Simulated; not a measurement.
A nudged elastic band was laid between two geometries of CH$_{6}$AlSi (9 atoms, charge -1, multiplicity 1).

All numbers below come from an electronic-structure code, RKS PBE-D4/def2-SVP.

* movable images: 5
* climbing image: yes
* spring: 5.0 eV/Å²
* optimiser: quadratic models (default)
* start path: IDPP
* force threshold: 0.03 eV/Å
* iteration limit: 60
* end points: relaxed

Initial state:

```xyz
9
Properties=species:S:1:pos:R:3
C -0.820 1.258 -0.728
Al 0.493 -0.258 -0.446
Si 0.984 -1.236 1.673
H -0.295 2.234 -0.846
H -1.411 1.110 -1.662
H -1.543 1.365 0.109
H 1.535 -0.266 -1.729
H 1.459 -2.667 1.350
H -0.402 -1.542 2.279
```

Final state:

```xyz
9
Properties=species:S:1:pos:R:3
C -0.299 1.405 -0.638
Al -0.025 -0.572 -0.300
Si -0.562 -1.596 1.796
H 0.656 1.938 -0.851
H -0.947 1.562 -1.532
H -0.794 1.919 0.215
H 0.940 -1.147 -1.515
H 0.774 -0.674 1.520
H 0.257 -2.834 1.306
```

**Question.** What changes between the two ends?

**Answer.** No bond is made or broken. The dihedral H7–Al2–Si3–H9 goes from -156 to -4°.

**Question.** What energy profile does the band end with?

**Answer.** It converged. The highest image is number 3 of 0 to 6, 25.7 kJ/mol above the first end and 18.7 kJ/mol above the last; the last end lies 7.0 kJ/mol above the first. A vibrational analysis at the climbing image gives one clearly imaginary mode, 183i cm⁻¹: a first-order saddle point. Limits of this set-up: an anion without diffuse functions, the dipole of an ion depends on the origin.

```csv
image,path coordinate (Å),energy (kJ/mol),dihedral H7–Al2–Si3–H9 (°)
0,0.00,0.0,-156
1,1.04,9.7,-112
2,2.08,15.3,-69
3,3.11,25.7,-45
4,3.72,22.1,-29
5,4.33,12.2,-17
6,4.94,7.0,-4
```

**Question.** What is the geometry of the highest image?

**Answer.** 
```xyz
9
Properties=species:S:1:pos:R:3
C -0.229 1.546 -0.740
Al 0.094 -0.367 -0.147
Si -0.015 -1.337 2.100
H 0.689 1.966 -1.217
H -1.021 1.597 -1.523
H -0.522 2.231 0.085
H 0.472 -1.150 -1.565
H 1.338 -2.010 1.654
H -0.805 -2.476 1.352
```

**Question.** What are the harmonic wavenumbers there?

**Answer.** 183i, 68, 127, 247, 294, 399, 427, 552, 585, 599, 757, 879, 1115, 1371, 1382, 1606, 1807, 1815, 2917, 2997, 3033 cm⁻¹.

The band took 18 iterations and roughly 3 core-minutes.

Run time: 3.1 min on 1 CPU thread of a shared host.
